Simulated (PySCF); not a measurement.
Donors bound to Ga(H)3. All species are isolated molecules in the gas phase. One relaxed conformer stands for each flexible species; it need not be the lowest. Strings in code marks are SMILES.

The HOMO from two functionals at the same geometries (PBE0-D3(BJ)/def2-SVP), both in PySCF: PBE-D3(BJ)/def2-TZVP and PBE0-D3(BJ)/def2-TZVP. 

| species | PBE-D3(BJ)/def2-TZVP (eV) | PBE0-D3(BJ)/def2-TZVP (eV) |
|---|---|---|
| adduct with NH3 ([Ga(H)3(NH3)]) | -6.22 | -7.47 |
| free base O(CH3)2 (`COC`) | -5.85 | -7.43 |
| adduct with CO | -7.15 | -8.34 |
| adduct with pyridine ([Ga(H)3(pyridine)]) | -5.99 | -7.19 |
| adduct with H2S ([Ga(H)3(H2S)]) | -6.64 | -7.89 |
| adduct with S(CH3)2 ([Ga(H)3(S(CH3)2)]) | -6.40 | -7.63 |

Over these rows, drawn at random from the members with no instability flagged (it was tested for open shells, ions and some series alone), PBE minus PBE0-D3(BJ): mean +1.28 eV, from +1.19 eV to +1.59 eV.
